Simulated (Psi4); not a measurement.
**BF (SMILES [B]F): PBE0/def2-TZVPD (density fitting with cc-pvdz-jkfit, sweep point 2)**

Aim: the vertical ionisation energy of BF at PBE0/def2-TZVPD (density fitting with cc-pvdz-jkfit, sweep point 2), from 2 runs. 

The calculation is run with Psi4 1.11.

2 further runs of the same task are left out: 2 set aside as unsound or not needed.

### 1 The structure to begin with

The species is BF (2 atoms), meant as a singlet with charge 0. As SMILES, `[B]F`. The shape is that of a GFN2-xTB optimisation.

Bond lengths: B1–F2 1.244 Å.

### 2 The energy at PBE0/def2-TZVPD (density fitting with cc-pvdz-jkfit, sweep point 2)

bf.in

```
memory 1600 mb

molecule {
  0 1
  B      0.000000     0.000000     0.000000
  F      0.000000     0.000000     1.244390
  units angstrom
  symmetry c1
}

set basis def2-TZVPD
set puream true
set scf_type df
set dft_radial_points 99
set dft_spherical_points 590
set df_basis_scf cc-pvdz-jkfit

energy("pbe0")
```

Run with:

```console
psi4 bf.in bf.out -n 1
```

bf.out:

```text
[...]
  Running in c1 symmetry.
[...]
  Nuclear repulsion =   19.136263133061178
[...]
  Multiplicity = 1
[...]
  Nalpha       = 7
  Nbeta        = 7
[...]
    Number of basis functions: 77
[...]
   @DF-RKS iter   1:  -124.55057562946638   -4.27238e-01   4.06080e-03 DIIS/ADIIS
[...]
   @DF-RKS iter   6:  -124.58018634436178   -1.97119e-07   6.21715e-07 DIIS
[...]
    Orbital Energies [Eh]
    ---------------------
    Doubly Occupied:
       1A    -24.863811     2A     -6.888004     3A     -1.342255
       4A     -0.648167     5A     -0.556524     6A     -0.556524
       7A     -0.293072
[...]
  @DF-RKS Final Energy:  -124.58018634436178
   => Energetics <=
    Nuclear Repulsion Energy =             19.1362631330611777
    One-Electron Energy =                -209.3971249378492132
    Two-Electron Energy =                  76.5250395124296432
    DFT Exchange-Correlation Energy =     -10.8443640520034066
    Empirical Dispersion Energy =           0.0000000000000000
    VV10 Nonlocal Energy =                  0.0000000000000000
    Total Energy =                       -124.5801863443617776
[...]
 Multipole Moments:
 ------------------------------------------------------------------------------------
     Multipole            Electronic (a.u.)      Nuclear  (a.u.)        Total (a.u.)
 ------------------------------------------------------------------------------------
 L = 1.  Multiply by 2.5417464519 to convert [e a0] to [Debye]
 Dipole X            :          0.0000000            0.0000000            0.0000000
 Dipole Y            :         -0.0000000            0.0000000           -0.0000000
 Dipole Z            :          0.1100943            0.3206489            0.4307433
 Magnitude           :                                                    0.4307433
[...]
```

It took 2.9 s on 1 thread of Intel Xeon 6975P-C (Granite Rapids), shared host; peak memory 0.45 GiB.

### 3 The doublet cation at the same level

calc.dat

```
memory 1600 MB

molecule mol {
  1 2
  B      0.000000     0.000000     0.000000
  F      0.000000     0.000000     1.244390
  units angstrom
  symmetry c1
}

set {
  reference            uks
  puream               true
  scf_type             df
  dft_radial_points    99
  dft_spherical_points 590
  df_basis_scf         cc-pvdz-jkfit
  maxiter              150
}

e_tot = energy("pbe0/def2-TZVPD")
```

Run with:

```console
psi4 calc.dat calc.out -n 1
```

calc.out:

```text
[...]
  Running in c1 symmetry.
[...]
  Nuclear repulsion =   19.136263133061178
[...]
  Multiplicity = 2
[...]
  Nalpha       = 7
  Nbeta        = 6
[...]
    Number of basis functions: 77
[...]
   @DF-UKS iter   1:  -124.13928663344259   -1.59485e-02   4.20921e-03 ADIIS/DIIS
[...]
   @DF-UKS iter   8:  -124.18135670871915   -5.23981e-09   1.53740e-07 DIIS
[...]
   @S^2 Observed:                7.533955482E-01
[...]
    Orbital Energies [Eh]
    ---------------------
    Alpha Occupied:
       1A    -25.196407     2A     -7.351627     3A     -1.663580
       4A     -0.963978     5A     -0.867293     6A     -0.867293
       7A     -0.724321
    Alpha Virtual:
       8A     -0.393718     9A     -0.393718    10A     -0.182398
      11A     -0.134100    12A     -0.087963    13A     -0.087963
      14A     -0.060186    15A     -0.059750    16A     -0.059750
      17A     -0.036378    18A     -0.036378    19A      0.006781
      20A      0.040721    21A      0.063587    22A      0.063587
      23A      0.070794    24A      0.171928    25A      0.218516
[...]
  @DF-UKS Final Energy:  -124.18135670871915
   => Energetics <=
    Nuclear Repulsion Energy =             19.1362631330611777
    One-Electron Energy =                -204.5394938261076163
    Two-Electron Energy =                  71.8461116015762968
    DFT Exchange-Correlation Energy =     -10.6242376172489941
    Empirical Dispersion Energy =           0.0000000000000000
    VV10 Nonlocal Energy =                  0.0000000000000000
    Total Energy =                       -124.1813567087191501
[...]
 Multipole Moments:
 ------------------------------------------------------------------------------------
     Multipole            Electronic (a.u.)      Nuclear  (a.u.)        Total (a.u.)
 ------------------------------------------------------------------------------------
 L = 1.  Multiply by 2.5417464519 to convert [e a0] to [Debye]
 Dipole X            :          0.0000000            0.0000000            0.0000000
 Dipole Y            :         -0.0000000            0.0000000           -0.0000000
 Dipole Z            :         -1.7229149            0.3206489           -1.4022660
 Magnitude           :                                                    1.4022660
[...]
```

Run time: 4.2 s. Hardware: 1 thread of Intel Xeon 6975P-C (Granite Rapids), shared host; peak memory 0.45 GiB.

### 4 Results

At PBE0/def2-TZVPD (density fitting with cc-pvdz-jkfit, sweep point 2):

```
                                          quantity          value
                          singlet BF: total energy  -124.58019 Eh
                         singlet BF: dipole moment         1.09 D
                           singlet BF: HOMO energy       -7.97 eV
                           singlet BF: LUMO energy       -0.97 eV
                         singlet BF: HOMO–LUMO gap        7.00 eV
                      doublet cation: total energy  -124.18136 Eh
doublet cation: HOMO energy (highest over α and β)      -19.71 eV
 doublet cation: LUMO energy (lowest over α and β)      -13.35 eV
                              doublet cation: ⟨S²⟩          0.753
vertical ionisation energy (to the doublet cation)      10.853 eV
```

In words: Removing an electron at fixed nuclei costs 10.85 eV (1047 kJ/mol). −ε(HOMO) before ionisation, 7.97 eV, is 2.88 eV below this ionisation energy.
